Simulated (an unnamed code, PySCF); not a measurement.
Stretching the Al1–H2 bond in AlH3 (SMILES [AlH3]) (multiplicity 1 held, fragments rigid). Energies count from the point at 1.580 Å.
Geometry at that point (charge 0, multiplicity 1):
```xyz
4

Al     0.0000     0.0000     0.0000
H      1.5733    -0.1462    -0.0016
H     -0.9132    -1.2895     0.0010
H     -0.6601     1.4356     0.0006
```

Unrestricted levels (U-) break spin symmetry where that is lower. Active spaces are followed from a long bond inwards. Curves can end on different states.

Cores are frozen in the correlated methods. Rows in 3-21G, 6-31G* carry no dispersion term and start afresh at each structure (6-31G* with six Cartesian d functions). MP2/6-31G* freezes PySCF's default core.

Codes used: unnamed code (Gaussian orbitals); PySCF for 3-21G rows, 6-31G* rows. Values without a source in brackets are computed.

Other levels give for the energy at R = 5.056 Å: U-PBE/cc-pV(T+d)Z 3.578; U-B3LYP/cc-pV(T+d)Z 3.772; U-wB97X-V/cc-pV(T+d)Z 3.861; FIC-MRCISD+Q on CASSCF(2,2)/cc-pV(T+d)Z 3.789 eV.

**Question.** What do these common cheap choices give for the same quantity: R-HF/3-21G, R-HF/6-31G*, U-HF/6-31G*, R-B3LYP/6-31G*, U-B3LYP/6-31G*, R-MP2/6-31G*?

**Answer.** R-HF/3-21G 7.004; R-HF/6-31G* 7.006; U-HF/6-31G* 2.956; R-B3LYP/6-31G* 5.242; U-B3LYP/6-31G* 3.755; R-MP2/6-31G* 4.874 eV. They span 2.956 to 7.006 eV.

Doubts at one or more of the structures used: a restricted determinant that unrestricted orbitals would lower (R-HF/3-21G, R-HF/6-31G*, R-B3LYP/6-31G*, R-MP2/6-31G*); a spin-contaminated determinant (U-HF/6-31G*, U-B3LYP/6-31G*, U-PBE/cc-pV(T+d)Z, U-B3LYP/cc-pV(T+d)Z, U-wB97X-V/cc-pV(T+d)Z).

The unnamed code is a quantum-chemistry and plane-wave program.
